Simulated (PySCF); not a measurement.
Consider `C=C(C)C` (C4H8). Optimised structure (Å), atoms numbered from 1:
```
C     1.3621   -0.5233    0.5316
C     0.1881   -0.0724    0.0701
C    -1.1166   -0.7077    0.4494
C     0.0932    1.1004   -0.8603
H     2.3066   -0.0508    0.2471
H     1.4177   -1.3802    1.2090
H    -1.7783    0.0223    0.9459
H    -0.9779   -1.5622    1.1263
H    -1.6560   -1.0605   -0.4461
H     1.0809    1.5201   -1.0967
H    -0.3946    0.8112   -1.8068
H    -0.5261    1.9007   -0.4208
```

These are calculated values, PBE0-D3(BJ)/ma-def2-TZVP in PySCF (grid level 2) at geometries from PBE0-D3(BJ)/ma-def2-SVP. Zero-point and thermal terms (298.15 K, 1 bar) come from unscaled GFN2-xTB harmonic frequencies, with soft modes damped to free rotors in the entropy. These were taken at the GFN2-xTB minima.

**Question.** What are the vertical and the adiabatic ionisation energy for forming the radical cation?

**Answer.** 9.15 eV vertical and 8.77 eV adiabatic, the latter with zero-point energy.

**Question.** Where does the unpaired spin of the relaxed radical cation sit?

**Answer.** C1 (alkene carbon) 0.69, C2 (alkene carbon) 0.23 (intrinsic atomic orbital populations).

**Question.** What oxidation potential follows in water (IEF-PCM), given that Fc+/Fc comes at 4.37 V absolute with this functional and basis?

**Answer.** In the gas phase ΔG of oxidation is 8.733 eV, and solvation is -7.8 kJ/mol for the parent and -247.6 kJ/mol for the product, so the absolute potential is 6.25 V, or 1.87 V against Fc+/Fc. Fc+/Fc in water, 4.37 V, is PBE0-D3(BJ)/ma-def2-TZVP on PBE0-D3(BJ)/def2-SVP structures with GFN2-xTB thermal terms. Benchmark calculations put it near 5.0 V in acetonitrile and DMSO, so it is about 0.6 V low, and the value against it can read up to that much too high. The solvent is electrostatics only, on gas-phase structures; the absolute scale refers to an electron at rest in vacuum.

**Question.** How far is −ε(HOMO) from the vertical value by ΔSCF?

**Answer.** −ε(HOMO) = 7.02 eV, which is 2.13 eV below the ΔSCF value.

Differences come from unrounded values, so a last digit can differ from that of the printed terms.

The PySCF run behind this (12 atoms in its input) took 5.8 min of wall time on one thread of Arm Neoverse N1, with a peak memory of 0.67 GiB. The host was shared with other jobs.
